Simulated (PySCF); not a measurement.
Isomers of C4H6N2, mass 82.053 u with the commonest isotopes. Method used: CAM-B3LYP/def2-SVPD in PySCF (dipole) on a GFN2-xTB geometry, gas phase. One conformer each, none proved a minimum here; rigid rotors.

Question: Order these by rotational constant B, smallest first.
A. 1-methylpyrazole, `Cn1cccn1`
B. `CC1=CN=CN1`
C. `Cn1ccnc1`

Answer: B (3542 MHz), C (3665 MHz), A (3769 MHz).

Question: Order these by dipole moment, largest first.
A. `Cc1ncc[nH]1`
B. `Cc1cnc[nH]1`
C. 1-methylpyrazole, `Cn1cccn1`
D. `Cn1ccnc1`

Answer: D (4.17 D), B (4.04 D), A (3.67 D), C (2.36 D).

| SMILES | point group | Ia (u·Å²) | Ib (u·Å²) | Ic (u·Å²) | κ | μa (D) | μb (D) | μc (D) |
| --- | --- | --- | --- | --- | --- | --- | --- | --- |
| Cc1cnc[nH]1 | Cs | 55.22 | 142.68 | 194.76 | -0.71 | 2.77 | 2.93 | 0.00 |
| Cn1ccnc1 | near Cs | 53.88 | 137.90 | 188.60 | -0.71 | 4.02 | 1.09 | 0.00 |
| Cc1ncc[nH]1 | Cs | 56.10 | 137.93 | 190.88 | -0.68 | 0.57 | 3.63 | 0.00 |
| Cn1cccn1 | near Cs | 54.93 | 134.10 | 185.84 | -0.68 | 1.22 | 2.02 | 0.01 |

Time and hardware: 4 timed runs behind this (TDDFT CAM-B3LYP/def2-SVPD; inputs of 12 atoms) took 15 to 33 s of wall time each, on one thread of Arm Neoverse N1 (where recorded). Some hosts were shared with other jobs.
